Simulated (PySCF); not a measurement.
**Functional dependence of a UV spectrum**

Species: butylamine, C₄H₁₁N.
Geometry (PBE0-D3(BJ)/def2-SVP, Å), atoms numbered from 1 in this order:
```xyz
16
C4H11N angstrom
C      2.3704   -0.2146    0.0497
C      0.9325   -0.6985   -0.0512
C     -0.0855    0.3358    0.4061
C     -1.5270   -0.1272    0.2793
N     -2.4434    0.8811    0.7753
H      2.6281    0.0564    1.0861
H      3.0837   -0.9851   -0.2803
H      2.5352    0.6799   -0.5725
H      0.8088   -1.6175    0.5490
H      0.7132   -0.9920   -1.0933
H      0.0979    0.6165    1.4574
H      0.0487    1.2640   -0.1815
H     -1.7094   -0.4343   -0.7749
H     -1.6606   -1.0416    0.8843
H     -2.3850    1.7188    0.1977
H     -3.4056    0.5577    0.7035
```

Linear-response calculations in the def2-SVPD basis (PySCF; singlets by full response, triplets Tamm–Dancoff, core orbitals frozen in the response; HF means time-dependent Hartree–Fock). 'Strongest' is the level of largest summed f among the singlets computed (10 roots, of which the last may lack a degenerate partner); it can jump between rows when another state enters that window. S1 is the lowest singlet of each run and needn't be the same state throughout; f(S1) is that of one state. The structure is a single PBE0-D3(BJ)/def2-SVP conformer in the gas phase; no vibrational or solvent corrections.

```json
{"functional": "LDA", "kind": "LDA", "S1 (eV)": "5.51", "f(S1)": "0.007", "strongest (eV)": "7.92", "T1 (eV)": "5.38", "HOMO (eV)": "-5.48", "gap (eV)": "5.48", "ionisation energy, ΔSCF (eV)": "9.17"}
{"functional": "PBE", "kind": "GGA", "S1 (eV)": "5.52", "f(S1)": "0.008", "strongest (eV)": "7.89", "T1 (eV)": "5.34", "HOMO (eV)": "-5.38", "gap (eV)": "5.48", "ionisation energy, ΔSCF (eV)": "9.02"}
{"functional": "B3LYP", "kind": "global hybrid, 20% exact exchange", "S1 (eV)": "6.05", "f(S1)": "0.010", "strongest (eV)": "7.39", "T1 (eV)": "5.79", "HOMO (eV)": "-6.64", "gap (eV)": "7.15", "ionisation energy, ΔSCF (eV)": "9.34"}
{"functional": "PBE0", "kind": "global hybrid, 25% exact exchange", "S1 (eV)": "6.30", "f(S1)": "0.010", "strongest (eV)": "7.71", "T1 (eV)": "5.99", "HOMO (eV)": "-6.86", "gap (eV)": "7.69", "ionisation energy, ΔSCF (eV)": "9.27"}
{"functional": "BHandHLYP", "kind": "global hybrid, 50% exact exchange", "S1 (eV)": "6.71", "f(S1)": "0.011", "strongest (eV)": "8.52", "T1 (eV)": "6.37", "HOMO (eV)": "-8.30", "gap (eV)": "9.62", "ionisation energy, ΔSCF (eV)": "9.27"}
{"functional": "CAM-B3LYP", "kind": "range-separated hybrid", "S1 (eV)": "6.34", "f(S1)": "0.011", "strongest (eV)": "8.16", "T1 (eV)": "6.03", "HOMO (eV)": "-8.33", "gap (eV)": "9.80", "ionisation energy, ΔSCF (eV)": "9.43"}
{"functional": "wB97X-D", "kind": "range-separated hybrid", "S1 (eV)": "6.60", "f(S1)": "0.013", "strongest (eV)": "8.45", "T1 (eV)": "6.40", "HOMO (eV)": "-8.81", "gap (eV)": "11.32", "ionisation energy, ΔSCF (eV)": "9.38"}
{"functional": "LC-wPBE", "kind": "range-separated hybrid", "S1 (eV)": "6.90", "f(S1)": "0.013", "strongest (eV)": "8.97", "T1 (eV)": "6.53", "HOMO (eV)": "-9.70", "gap (eV)": "12.30", "ionisation energy, ΔSCF (eV)": "9.48"}
{"functional": "HF", "kind": "Hartree–Fock", "S1 (eV)": "7.61", "f(S1)": "0.013", "strongest (eV)": "10.00", "T1 (eV)": "7.10", "HOMO (eV)": "-10.58", "gap (eV)": "13.46", "ionisation energy, ΔSCF (eV)": "not settled"}
```

S1 runs from 5.51 eV (LDA) to 7.61 eV (HF), a spread of 2.10 eV, while the orbital gap spreads over 8.0 eV. Along PBE (0%), B3LYP (20%), PBE0 (25%), BHandHLYP (50%), HF (100%) S1 rises with the share of exact exchange. −ε(HOMO) comes closest to its own ΔSCF ionisation energy with LC-wPBE (+0.22 eV) and misses most with LDA (-3.70 eV). 'Not settled' means that the ion's SCF failed to converge or may have ended in another state than the lowest.

Cost: 9 timed runs behind this (inputs of 16 atoms) took 11 to 64 s of wall time each (median 42 s), on one thread of Arm Neoverse V1 or Intel Xeon 6975P-C (where recorded). For example: TDDFT HF/def2-SVPD, 11 s; TDDFT LDA/def2-SVPD, 38 s; TDDFT PBE0/def2-SVPD, 41 s; TDDFT BHandHLYP/def2-SVPD, 42 s; TDDFT LC-wPBE/def2-SVPD, 44 s; TDDFT PBE/def2-SVPD, 64 s. Each time covers all that its run computed. Some hosts were shared with other jobs.
